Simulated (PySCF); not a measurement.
# C4H11N: NMR shifts, electronic excitations and K edges in gas and solvents, part 2 of 2

PySCF 2.14.0. Atoms count from 0. Earlier steps stand in the parts before.

## Step 6: Ultraviolet spectrum: wB97X-D/def2-SVPD in chloroform

What the job is given:

```
{"job": {"kind": "uv", "xc": "wB97X-D", "basis": "def2-SVPD", "solvent": "chloroform", "nstates": 6, "ntriplets": 0}, "charge": 0, "multiplicity": 1}
C      2.663431     0.175472    -0.180404
C      1.328024    -0.463099    -0.508206
N      0.253727     0.149646     0.235932
C     -1.053547    -0.400262    -0.032255
C     -2.126467     0.300555     0.777697
H      2.862603     0.118167     0.900179
H      3.485742    -0.320590    -0.717080
H      2.676111     1.239970    -0.467955
H      1.161697    -0.435103    -1.610777
H      1.357343    -1.535097    -0.242415
H      0.246164     1.154205     0.065560
H     -1.032768    -1.472332     0.234276
H     -1.322408    -0.369215    -1.114180
H     -1.894903     0.245298     1.851905
H     -2.198871     1.366418     0.504424
H     -3.114783    -0.151455     0.606807
```

With the program's defaults for keys left out, this is: TDDFT wB97X-D/def2-SVPD, vertical, IEF-PCM chloroform (non-equilibrium linear response), core orbitals frozen in the response.

Output:

```text
coarse grid: 12232 points
cycle   1  E = -213.5360884256  dE =  3.682e-01  |g| = 2.880e-01  |ddm| = 4.863e+00
cycle   2  E = -213.5485765101  dE = -1.249e-02  |g| = 2.214e-01  |ddm| = 1.328e+00
cycle   3  E = -213.5588163687  dE = -1.024e-02  |g| = 3.611e-02  |ddm| = 3.874e-01
cycle   4  E = -213.5591159249  dE = -2.996e-04  |g| = 1.524e-02  |ddm| = 1.944e-01
cycle   5  E = -213.5591732924  dE = -5.737e-05  |g| = 2.801e-03  |ddm| = 7.499e-02
cycle   6  E = -213.5591771907  dE = -3.898e-06  |g| = 7.675e-04  |ddm| = 5.174e-02
final grid: 114920 points
cycle   7  E = -213.5894255484  dE = -1.031e-04  |g| = 3.348e-03  |ddm| = 1.187e-01
cycle   8  E = -213.5894282654  dE = -2.717e-06  |g| = 2.170e-03  |ddm| = 1.760e-02
cycle   9  E = -213.5894292060  dE = -9.406e-07  |g| = 7.436e-04  |ddm| = 8.575e-03
cycle  10  E = -213.5894293583  dE = -1.523e-07  |g| = 1.251e-04  |ddm| = 3.560e-03
cycle  11  E = -213.5894293645  dE = -6.253e-09  |g| = 4.887e-05  |ddm| = 1.313e-03
cycle  12  E = -213.5894293658  dE = -1.228e-09  |g| = 1.143e-05  |ddm| = 7.178e-04
cycle  13  E = -213.5894293659  dE = -9.663e-11  |g| = 2.849e-06  |ddm| = 2.470e-04
converged SCF energy = -213.5894293659

Static polarisability (au): isotropic 75.289, principal 68.564 74.557 82.747

Singlet excitations
state   eV       nm        f      main configurations
  1   6.4964    190.9   0.00251   H->L 0.85
  2   7.2493    171.0   0.06307   H->L+2 0.81, H->L+3 0.12
  3   7.4258    167.0   0.04164   H->L+1 0.90
  4   7.8185    158.6   0.15230   H->L+3 0.67, H->L+5 0.19
  5   8.4174    147.3   0.04807   H->L+5 0.61, H->L 0.09
  6   8.7121    142.3   0.00203   H->L+4 0.90
```

It took 20 s on 1 thread of Arm Neoverse V2, shared host; peak memory 0.91 GiB.

In short: HOMO -8.30 eV, LUMO 2.58 eV; lowest singlet 6.50 eV.

## Step 7: TDDFT and polarisability: wB97X-D/def2-SVPD in dimethylsulfoxide

Settings changed since step 6:

```diff
@@ -1,2 +1,2 @@
-{"job": {"kind": "uv", "xc": "wB97X-D", "basis": "def2-SVPD", "solvent": "chloroform", "nstates": 6, "ntriplets": 0}, "charge": 0, "multiplicity": 1}
+{"job": {"kind": "uv", "xc": "wB97X-D", "basis": "def2-SVPD", "solvent": "dimethylsulfoxide", "nstates": 6, "ntriplets": 0}, "charge": 0, "multiplicity": 1}
 C      2.663431     0.175472    -0.180404
```

With the program's defaults for keys left out, this is: TDDFT wB97X-D/def2-SVPD, vertical, IEF-PCM dimethylsulfoxide (non-equilibrium linear response), core orbitals frozen in the response.

Output:

```text
coarse grid: 12232 points
cycle   1  E = -213.5380539877  dE =  3.663e-01  |g| = 2.843e-01  |ddm| = 4.863e+00
cycle   2  E = -213.5506611791  dE = -1.261e-02  |g| = 2.159e-01  |ddm| = 1.361e+00
cycle   3  E = -213.5603775378  dE = -9.716e-03  |g| = 3.580e-02  |ddm| = 3.633e-01
cycle   4  E = -213.5606897430  dE = -3.122e-04  |g| = 1.525e-02  |ddm| = 2.362e-01
cycle   5  E = -213.5607502168  dE = -6.047e-05  |g| = 3.008e-03  |ddm| = 9.419e-02
cycle   6  E = -213.5607556928  dE = -5.476e-06  |g| = 9.150e-04  |ddm| = 7.053e-02
final grid: 114920 points
cycle   7  E = -213.5910018198  dE = -1.035e-04  |g| = 3.354e-03  |ddm| = 1.192e-01
cycle   8  E = -213.5910046784  dE = -2.859e-06  |g| = 2.145e-03  |ddm| = 1.869e-02
cycle   9  E = -213.5910056169  dE = -9.385e-07  |g| = 7.629e-04  |ddm| = 9.782e-03
cycle  10  E = -213.5910057847  dE = -1.678e-07  |g| = 1.292e-04  |ddm| = 4.457e-03
cycle  11  E = -213.5910057925  dE = -7.766e-09  |g| = 5.594e-05  |ddm| = 1.754e-03
cycle  12  E = -213.5910057943  dE = -1.760e-09  |g| = 1.272e-05  |ddm| = 1.035e-03
cycle  13  E = -213.5910057944  dE = -1.318e-10  |g| = 3.299e-06  |ddm| = 3.527e-04
converged SCF energy = -213.5910057944

Static polarisability (au): isotropic 82.230, principal 76.833 83.228 86.629

Singlet excitations
state   eV       nm        f      main configurations
  1   6.5775    188.5   0.00117   H->L 0.85
  2   7.3348    169.0   0.07423   H->L+2 0.82, H->L+3 0.11
  3   7.4892    165.6   0.04369   H->L+1 0.90
  4   7.8593    157.8   0.15810   H->L+3 0.71, H->L+5 0.17
  5   8.4717    146.4   0.04352   H->L+5 0.60, H->L 0.10
  6   8.7731    141.3   0.00155   H->L+4 0.89
```

Wall time 18 s (1 thread of Arm Neoverse V2, shared host); peak memory 0.91 GiB.

Key values: HOMO -8.34 eV, LUMO 2.61 eV; lowest singlet 6.58 eV.

## Step 8: K-edge absorption: BHandHLYP/aug-pcX-1+pcseg-1

Settings changed since step 7:

```diff
@@ -1,2 +1,2 @@
-{"job": {"kind": "uv", "xc": "wB97X-D", "basis": "def2-SVPD", "solvent": "dimethylsulfoxide", "nstates": 6, "ntriplets": 0}, "charge": 0, "multiplicity": 1}
+{"job": {"kind": "xas", "xc": "BHandHLYP", "basis": {"default": "aug-pcX-1", "H": "pcseg-1"}}, "charge": 0, "multiplicity": 1}
 C      2.663431     0.175472    -0.180404
```

With the program's defaults for keys left out, this is: core-valence-separated TDA BHandHLYP/aug-pcX-1 H:pcseg-1, K edges, non-relativistic, gas phase.

Output:

```text
coarse grid: 12232 points
cycle   1  E = -213.5594141995  dE =  3.649e-01  |g| = 3.267e-01  |ddm| = 4.209e+00
cycle   2  E = -213.5754661336  dE = -1.605e-02  |g| = 2.327e-01  |ddm| = 6.569e-01
cycle   3  E = -213.5870625049  dE = -1.160e-02  |g| = 5.351e-02  |ddm| = 2.450e-01
cycle   4  E = -213.5876003562  dE = -5.379e-04  |g| = 1.890e-02  |ddm| = 6.664e-02
cycle   5  E = -213.5876745832  dE = -7.423e-05  |g| = 3.359e-03  |ddm| = 1.967e-02
cycle   6  E = -213.5876771062  dE = -2.523e-06  |g| = 5.385e-04  |ddm| = 3.933e-03
final grid: 114920 points
cycle   7  E = -213.6245444009  dE = -6.189e-05  |g| = 3.262e-03  |ddm| = 3.529e-02
cycle   8  E = -213.6245451916  dE = -7.906e-07  |g| = 2.520e-03  |ddm| = 6.278e-03
cycle   9  E = -213.6245467408  dE = -1.549e-06  |g| = 2.391e-04  |ddm| = 2.624e-03
cycle  10  E = -213.6245467514  dE = -1.058e-08  |g| = 1.461e-04  |ddm| = 3.876e-04
cycle  11  E = -213.6245467556  dE = -4.218e-09  |g| = 1.186e-05  |ddm| = 1.237e-04
cycle  12  E = -213.6245467557  dE = -7.788e-11  |g| = 3.392e-06  |ddm| = 3.553e-05
converged SCF energy = -213.6245467557

C K edge
   eV          f      from atoms
  285.253   0.01084   C4
  285.253   0.00806   C0
  285.875   0.02077   C4
  285.876   0.03307   C0
  286.112   0.01027   C0 C4
  286.112   0.03381   C4 C0
  286.164   0.00342   C3 C1
  286.164   0.03936   C1 C3
  286.582   0.00047   C4 C0
  286.582   0.00963   C0 C4
  286.672   0.00650   C3 C1
  286.674   0.05130   C1 C3
  287.172   0.00388   C4
  287.173   0.00409   C0
  287.202   0.00400   C3
  287.203   0.00324   C1
  287.304   0.01000   C3 C1
  287.305   0.00662   C1 C3
  287.357   0.00122   C4
  287.358   0.00132   C0

N K edge
   eV          f      from atoms
  399.545   0.02235   N2
  400.862   0.00155   N2
  400.960   0.00262   N2
  401.117   0.00206   N2
  401.558   0.00377   N2
  401.816   0.00548   N2
  401.945   0.00912   N2
  402.174   0.00942   N2
```

It took 14 s on 1 thread of Arm Neoverse V2, shared host; peak memory 0.77 GiB.

## Step 9: Run by run: NMR shifts

Shifts (ppm), means over like atoms, with basis size and wall time:

| run | C1 | C0 | H8 | H5 | H10 | N2 | functions | time |
| --- | --- | --- | --- | --- | --- | --- | --- | --- |
| PBE0/pcSseg-1 in chloroform | 48.0 | 18.1 | 2.51 | 1.15 | -0.48 | 68.6 | 140 | 11 s |
| PBE0/pcSseg-1 in dimethylsulfoxide | 48.1 | 18.2 | 2.51 | 1.14 | -0.30 | 67.8 | 140 | 11 s |

The continuum's effect on the ground state:

| solvent | ε | polarisation energy (Eh) | μ (D) |
| --- | --- | --- | --- |
| chloroform | 4.71 | -0.0034 | 1.12 |
| dimethylsulfoxide | 46.83 | -0.0052 | 1.28 |

## Step 10: Comparing the runs: electronic excitations

Excitations and ground-state properties, with basis size and wall time:

| run | lowest singlet (eV) | brightest (eV) | f | gap (eV) | α (Å³) | μ (D) | functions | time |
| --- | --- | --- | --- | --- | --- | --- | --- | --- |
| wB97X-D/def2-SVPD | 6.35 | 7.78 | 0.104 | 10.74 | 9.17 | 0.88 | 188 | 21 s |
| wB97X-D/def2-SVPD in chloroform | 6.50 | 7.82 | 0.152 | 10.88 | 11.16 | 1.20 | 188 | 20 s |
| wB97X-D/def2-SVPD in dimethylsulfoxide | 6.58 | 7.86 | 0.158 | 10.95 | 12.19 | 1.41 | 188 | 18 s |

The continuum's effect on the ground state:

| solvent | ε | polarisation energy (Eh) | μ (D) |
| --- | --- | --- | --- |
| chloroform | 4.71 | -0.0036 | 1.20 |
| dimethylsulfoxide | 46.83 | -0.0057 | 1.41 |

## Step 11: Summary of results

This closing draws on all 2 parts.

```
                                                                           quantity                                                  value
                                                                        point group                                                     Cs
                                               rotational constants (main isotopes)                                  17.76, 2.11, 1.99 GHz
13C shifts against TMS (PBE0/pcSseg-1, chloroform, means over atoms taken as alike)                                         48.0, 18.1 ppm
 1H shifts against TMS (PBE0/pcSseg-1, chloroform, means over atoms taken as alike)                                  2.51, 1.15, -0.48 ppm
                                 15N shifts against NH3 (PBE0/pcSseg-1, chloroform)                                               68.6 ppm
                                                 lowest singlet (wB97X-D/def2-SVPD)                            6.35 eV (195 nm), f = 0.003
                                           brightest single state of those computed                            state 4, 7.78 eV, f = 0.104
                                                                           C K edge  first line 285.25 eV, strongest 286.67 eV (f = 0.051)
                                                                           N K edge  first line 399.55 eV, strongest 399.55 eV (f = 0.022)
                                                           range of the shift of N2                                       67.8 to 68.6 ppm
                                                        range of the lowest singlet                                        6.35 to 6.58 eV
```

**Reading.** The optimisation took 7 steps and gained 0.145 eV; among the close pairs (by a distance rule), N2–C3 changed most, from 1.398 to 1.443 Å. No frequency check was run at this level, so the end point may be a saddle. The most deshielded carbon is C1, C3 (mean) (sp3 CH2 bonded to N), at 48.0 ppm: deshielded by the electronegative neighbour. The most deshielded hydrogen is H8, H9, H11, H12 (mean) (hydrogen on an sp3 CH2 bonded to N), at 2.51 ppm: its carbon carries N, which withdraws density. At PBE0/pcSseg-1: Shielding is most anisotropic at N2 (span 76 ppm, paramagnetic term -123 ppm). The lowest singlet, at 6.35 eV, is HOMO→LUMO 0.84, HOMO→LUMO+3 0.10 and is weak; of the 6 states computed, the strongest absorption comes from state 4 at 7.78 eV. The dipole moment, 0.88 D, compares with 0.92 D measured (one conformer here). At the C edge the strongest single line lifts a 1s electron of C1 into several orbitals, led by LUMO+3 (weight 0.48), 1.4 eV above the first line. At the N edge the strongest single line lifts a 1s electron of N2 into several orbitals, led by LUMO+1 (weight 0.37), and it is the first line. Absolute edge energies from this method are off by several eV; spacings are better. In ppm, N2 moves most: its shift spreads over 0.7 ppm, from 67.8 (PBE0/pcSseg-1 in dimethylsulfoxide) to 68.6 (PBE0/pcSseg-1 in chloroform). The continuum holds electrostatics alone: no hydrogen bonds to the solvent, and the gas-phase geometry is kept.
